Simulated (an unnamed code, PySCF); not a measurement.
Dimer: CH4O (SMILES CO) (first 6 atoms) with CH4O (SMILES CO); geometry from B3LYP-D3(BJ)/def2-TZVP, rigid monomers moved along the line of their centres of mass till O2···H12 is 3.36 Å.
(charge 0, multiplicity 1):
| atom | x (Å) | y (Å) | z (Å) |
|---|---|---|---|
| C | 0.6797 | 0.1544 | -0.0606 |
| O | -0.5137 | 0.2117 | 0.7240 |
| H | 1.0178 | -0.8747 | -0.2069 |
| H | 1.4433 | 0.6947 | 0.4946 |
| H | 0.5400 | 0.6363 | -1.0319 |
| H | -1.2129 | -0.2705 | 0.2708 |
| C | 0.6545 | -0.0470 | 5.6427 |
| O | 0.5533 | -1.0830 | 4.6849 |
| H | 1.2531 | 0.7985 | 5.2811 |
| H | 1.1484 | -0.4601 | 6.5227 |
| H | -0.3275 | 0.3337 | 5.9489 |
| H | 0.1281 | -0.7249 | 3.8891 |

Counterpoise-corrected where a basis set is named; no monomer relaxation.

Frozen-core correlation.

Programs: unnamed code (Gaussian orbitals); PySCF for the dispersion terms. Each number belongs to the level named beside it.

PBE/def2-TZVPPD gives -6.0 kJ/mol for the interaction energy.

### Question
How do the other levels lie against it? Give each less PBE: PBE-D3(BJ)/def2-TZVPPD, r2SCAN/def2-TZVPPD, PBE0/def2-TZVPPD, wB97M-V/def2-TZVPPD, MP2/aug-cc-pVDZ, CCSD(T)/aug-cc-pVDZ.

### Answer
PBE-D3(BJ)/def2-TZVPPD -0.9; r2SCAN/def2-TZVPPD 0.1; PBE0/def2-TZVPPD 0.0; wB97M-V/def2-TZVPPD -0.6; MP2/aug-cc-pVDZ -0.6; CCSD(T)/aug-cc-pVDZ -0.5 kJ/mol. 2 of 6 lie above PBE; the widest gap is to PBE-D3(BJ)/def2-TZVPPD.

The unnamed code is an electronic-structure program.
